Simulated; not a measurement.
# C2H4OS: the cost of one run

Computed with an electronic-structure code (the levels named in each step, unless a step's input says otherwise).

## Step 1: The system as given

Bond lengths: C1–S2 1.822 Å, S2–C3 1.754 Å, C3–O4 1.192 Å, C1–H5 1.085 Å, C1–H6 1.077 Å, C1–H7 1.094 Å, C3–H8 1.102 Å. Angles: C1–S2–C3 99.7°, S2–C1–H5 106.7°, S2–C1–H6 109.8°, S2–C1–H7 109.5°, H5–C1–H6 110.0°, H5–C1–H7 109.7°, H6–C1–H7 111.1°, S2–C3–O4 124.9°, S2–C3–H8 111.0°, O4–C3–H8 124.1°.

Coordinates:

```xyz
8

C    -1.8117    0.6683    0.1328
S    -0.5041   -0.5825   -0.0796
C     0.9111    0.4457    0.0530
O     2.0388    0.0677   -0.0262
H    -2.7582    0.1412    0.0830
H    -1.7526    1.3957   -0.6599
H    -1.7055    1.1443    1.1120
H     0.6213    1.4958    0.2203
```

## Step 2: A rough first relaxation, PBE-D4/def2-SVP

File input.yaml:

```yaml
crystal:
  periodic: [false, false, false]
  atoms:
    - { symbol: C, position_ang: [-1.8117, 0.66835, 0.13275] }
    - { symbol: S, position_ang: [-0.50408, -0.58245, -0.07961] }
    - { symbol: C, position_ang: [0.91111, 0.44566, 0.05302] }
    - { symbol: O, position_ang: [2.03883, 0.0677, -0.02624] }
    - { symbol: H, position_ang: [-2.75821, 0.14123, 0.08303] }
    - { symbol: H, position_ang: [-1.75257, 1.39565, -0.65992] }
    - { symbol: H, position_ang: [-1.70555, 1.14427, 1.11203] }
    - { symbol: H, position_ang: [0.62126, 1.49581, 0.22033] }
basis:
  gaussian: { orbitals: def2-SVP }
hamiltonian:
  xc: pbe
  dispersion: d4
relax:
  f_tol: 0.03
  max_steps: 200
```

The run is started by

```
$ dft run input.yaml --threads 2 --pin off --max-ram 5120MiB --backend cpu --events-out ev --progress --plain --runs-dir out
```

What time and memory should one allow on 2 threads of AMD EPYC 7R43 (Zen 3), shared host?

About 4.3 s, with a peak of 0.16 GiB.
